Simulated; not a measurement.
in.yaml

```yaml
crystal:
  periodic: [false, false, false]
  atoms:
    - {symbol: Al, position_ang: [-1.701810, 0.000000, 0.000000]}
    - {symbol: H, position_ang: [-2.494734, 1.373384, 0.000000]}
    - {symbol: H, position_ang: [-2.494734, -1.373384, 0.000000]}
    - {symbol: H, position_ang: [0.037190, 0.000000, 0.000000]}
    - {symbol: N, position_ang: [2.492274, 0.000000, 0.000000]}
    - {symbol: C, position_ang: [1.332190, 0.000000, 0.000000]}
basis:
  gaussian: {orbitals: cc-pVDZ}
magnetization: {spin_polarized: false, initial_magnetization: 1}
correlation: {method: ccsdt_q, electrons: outside_noble_gas}
```

```sh
$ dft run in.yaml --threads 2 --pin off --events-out ev --progress --plain --max-ram 15360MiB --backend cuda --devices 0, --max-vram 18GiB
```

**Question.** Roughly how long does this take on 2 threads of AMD EPYC 7R13 with a shared H100 80 GB, shared host, and how much host memory?

**Answer.** 7.5 s wall and 0.92 GiB.

```
1113 factors; integrals over basis functions are off by at most 2.5e-7 eV
mean field evaluation 1: about -9136.3505 eV, gradient 2.7e1 eV
mean field evaluation 2: about -9136.3544 eV, gradient 2.7e1 eV
mean field evaluation 4: about -9138.8102 eV, gradient 3.3e0 eV
mean field evaluation 8: about -9138.8832 eV, gradient 9.1e-2 eV
mean field evaluation 16: about -9138.8728 eV, gradient 1.2e0 eV
mean field evaluation 32: about -9136.5872 eV, gradient 2.8e-4 eV
mean field evaluation 64: about -9134.3757 eV, gradient 9.0e-3 eV
mean field -9138.88322333 eV, -335.8477639000 hartree, gradient 1.5e-6 eV, S^2 0.750000; 1 other end points of the search recorded, 0 dependent functions left out
determinant -9138.88322333 eV, -335.8477639000 hartree, with singles and doubles -9149.36088205 eV, -336.2328107559 hartree
determinant -9136.58716074 eV, -335.7633851559 hartree, with singles and doubles -9147.45500940 eV, -336.1627712277 hartree
7 core orbitals not correlated: weight in the atoms' cores, before any rotation towards them, 1.000 or more for the frozen orbitals, at most 0.000 for the correlated occupied ones
reference -9138.88322333 eV, -335.8477639000 hartree; 8, 7 occupied and 46, 47 virtual orbitals, 1113 factors
second order -9.66375135 eV of doubles, -0.05991774 eV of singles
cycle   1  -9.91332448 eV  change   -1.9e-1 eV  update   1.1e-1
cycle   2  -10.55240459 eV  change   -6.4e-1 eV  update   5.5e-2
cycle   3  -10.90351672 eV  change   -3.5e-1 eV  update   2.8e-2
cycle   4  -10.90148364 eV  change    2.0e-3 eV  update   1.1e-2
cycle   5  -10.89519101 eV  change    6.3e-3 eV  update   7.3e-3
cycle   6  -10.90085151 eV  change   -5.7e-3 eV  update   2.4e-3
cycle   7  -10.90349539 eV  change   -2.6e-3 eV  update   1.5e-3
cycle   8  -10.90291514 eV  change    5.8e-4 eV  update   7.9e-4
cycle   9  -10.90247817 eV  change    4.4e-4 eV  update   4.5e-4
cycle  10  -10.90310317 eV  change   -6.2e-4 eV  update   2.4e-4
cycle  11  -10.90291995 eV  change    1.8e-4 eV  update   1.4e-4
cycle  12  -10.90291111 eV  change    8.8e-6 eV  update   7.5e-5
cycle  13  -10.90290200 eV  change    9.1e-6 eV  update   3.8e-5
cycle  14  -10.90290229 eV  change   -2.9e-7 eV  update   2.1e-5
cycle  15  -10.90288192 eV  change    2.0e-5 eV  update   1.1e-5
cycle  16  -10.90289128 eV  change   -9.4e-6 eV  update   5.9e-6
cycle  17  -10.90289827 eV  change   -7.0e-6 eV  update   2.8e-6
cycle  18  -10.90290000 eV  change   -1.7e-6 eV  update   1.6e-6
cycle  19  -10.90290067 eV  change   -6.7e-7 eV  update   8.3e-7
perturbative correction -0.04432326 eV, -0.0016288497 hartree
Total energy: -9149.83044726 eV, -336.2500669591 hartree
```

For the same geometry and basis UCCSDT(Q) lies 0.1 meV lower.
